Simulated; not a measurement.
Ligand exchange: SiH2(CH3)(NH2) + C4H11N → SiH2(NH2)2 + C5H12

Species: SiH2(CH3)(NH2), singlet; C4H11N (tert-butylamine) `CC(C)(C)N`, singlet; SiH2(NH2)2, singlet; C5H12 (neopentane) `CC(C)(C)C`, singlet. The partners trade CH3 for NH2: Si–CH3 and C–NH2 bonds give way to Si–NH2 and C–CH3.

Shapes, held fixed at every level: PBE0-D4/def2-TZVP. Flexible molecules stand in one conformer, not always the lowest. Programs: an electronic-structure code. Electronic energies: no zero-point or thermal term.

```tsv
level	kind	ΔE (kJ/mol)	less CCSD(T)/CBS estimate
HF/def2-TZVPP	Hartree–Fock	-88.7	-2.2
PBE-D4/def2-TZVPP	GGA	-76.7	+9.8
B3LYP-D4/def2-TZVPP	global hybrid	-83.8	+2.7
BHLYP-D4/def2-TZVPP	global hybrid	-87.8	-1.3
wB97X-V/def2-TZVPP	range-separated hybrid	-82.2	+4.3
MP2/def2-SVP	perturbation theory	-80.5	+6.0
CCSD(T)/def2-SVP	coupled cluster or CI	-75.5	+11.0
CCSD(T)/CBS estimate	coupled cluster or CI	-86.5	0.0
```

The highest level, CCSD(T)/CBS estimate, gives ΔE = -86.5 kJ/mol; the levels span -88.7 to -75.5. The column of differences is taken from that level and isn't an error. No measured value is set beside it here. The CBS estimate extrapolates MP2 from def2-TZVPP and def2-QZVPP and adds CCSD(T) − MP2 in the triple-zeta set, cores frozen.

Timing: 27 of the runs behind this (inputs of 9 to 17 atoms) took 2 s to 10 min of wall time each (median 10 s), on 2 to 4 threads of AMD EPYC 7R13 (where recorded), plus one NVIDIA H100 GPU for 7 of the runs. Some hosts and some GPUs were shared with other jobs. The program was a development build.
